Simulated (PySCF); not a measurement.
H$_{2}$S, charge -1, doublet, at the geometry of the source list (a state made from the parent by changing its charge; the spin is typed, not shown lowest) (in this run its highest filled SCF level lies above zero, so its values depend strongly on the basis, on diffuse functions most of all). Base run: PySCF with MP2/6-31G*.

PySCF was given this input:
```python
from pyscf import gto, scf, mp

mol = gto.Mole()
mol.atom = '''
    S    -0.036100    0.612300   -0.000000
    H    -0.937100   -0.362400   -0.000000
    H     0.973200   -0.249900    0.000000
'''
mol.basis = '6-31g*'
mol.charge = -1
mol.spin = 1
mol.verbose = 4
mol.build()

mf = scf.UHF(mol)
mf.kernel()

pt = mp.MP2(mf, frozen=5)
pt.kernel()
print('E(MP2) = %.10f' % pt.e_tot)
mf.analyze()
```

The base run was repeated with changes; each row names its change, and settings that it needs were set with it.

```
change               basis functions      E (Eh)  MP2 correlation (Eh)  SCF-reference HOMO (eV)
-------------------  ---------------  ----------  --------------------  -----------------------
base                              22  -398.63392              -0.12122                     3.67
basis = STO-3G                    11  -393.86374              -0.01661                    12.41
basis = 6-31G                     17  -398.52181              -0.05756                     4.03
basis = def2-SV(P)                22  -398.51423              -0.12899                     4.12
basis = 6-31+G*                   26  -398.72666              -0.13103                     1.83
basis = pcseg-1                   28  -398.67242              -0.14552                     3.27
basis = cc-pVDZ                   28  -398.68805              -0.15300                     3.87
basis = def2-SVPD                 43  -398.66925              -0.16742                     1.87
basis = 6-311++G**                44  -398.81529              -0.15197                     1.02
basis = def2-TZVP                 49  -398.76633              -0.19654                     3.20
basis = cc-pVTZ                   62  -398.78184              -0.20772                     3.28
basis = def2-TZVPD                64  -398.83790              -0.19363                     1.63
basis = cc-pV(T+d)Z               67  -398.78578              -0.20796                     3.21
```

Totals compare only among sets that treat the same electrons; sets with core potentials leave the core out.

Open shells are given as the SCF converged; they aren't shown to be the lowest states, and a large step between rows can be another state.
